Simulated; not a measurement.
Trial structure: C2H3Cl (intended: SMILES C=CCl), H4 moved onto C2.

```xyz
6

C     -1.0895    -0.2522    -0.1329
C      0.2016     0.0734    -0.1654
Cl     1.4234    -1.1499    -0.4727
H      0.7957    -0.2827     0.7148
H     -1.8384     0.5096     0.0576
H      0.5073     1.1017    -0.0013
```
Charge 0, spin multiplicity 1.

Q: What does the optimisation end at, by PBE/def2-TZVP, restricted?

A: After 22 energy evaluations the energy has fallen by 504.8 kJ/mol and the intended bonds are there. Against the start: No longer counted as bonds: C2–H4 (1.12 → 2.12 Å). Newly counted as bonds: C1–H4 (2.07 → 1.09 Å). The end point (Cs): minimum.

Final geometry:
Bonds (Å): C1–C2 1.330, C1–H4 1.090, C1–H5 1.091, C2–Cl3 1.735, C2–H6 1.090; angles (°): C2–C1–H4 122.3, C2–C1–H5 119.3, H4–C1–H5 118.4, C1–C2–Cl3 123.7, C1–C2–H6 123.8, Cl3–C2–H6 112.6.

Bonds are judged by distance (1.2 times the sum of covalent radii, 1.32 for bridging hydrogen, 1.5 where pieces are held stiffly; atoms across a flat four-ring of two O, N, S or halogen bridges, and doubly bridged s-block atoms, are not joined).

The first relaxation and Hessian took about 70 core-seconds (a rough figure).
